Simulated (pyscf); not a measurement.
Elementary routes open to GeH₃• (SMILES [GeH3]) + H₃C–Cl (SMILES CCl) in the gas phase (doublet surface):
A. Cl–CH₂–GeH₂• (SMILES Cl[CH2][GeH2]) + H₂ (SMILES [H][H]) (Ge–H, C–H broken; C–Ge, H–H formed)
B. H₃C–GeH₃ (SMILES [CH3][GeH3]) + Cl• (SMILES [Cl]) (C–Cl broken; C–Ge formed)

Optimised with ωB97X-D3(BJ)/def2-SVP in PySCF.

Task: Rank the routes by free-energy barrier at 600 K, lowest first, for ωB97M-D3(BJ)/def2-TZVP energies (ideal gas, 1 atm, RRHO with modes under 100 cm⁻¹ raised to 100, one conformer, R ln 2 for chiral ones without a mode under 150 cm⁻¹).

Result: B (1.70 eV), A (3.83 eV)

Route B is the fastest of these, ahead of the next by 2.13 eV. At 1200 K B is still the fastest. Only these routes are compared, without the abstraction of Cl or H by GeH₃•; each barrier is that of the saddle found, and lower ones may exist. Left out: orbital degeneracy and the spin-orbit lowering of Cl. Elements up to Kr have no core potential and no relativistic terms here.
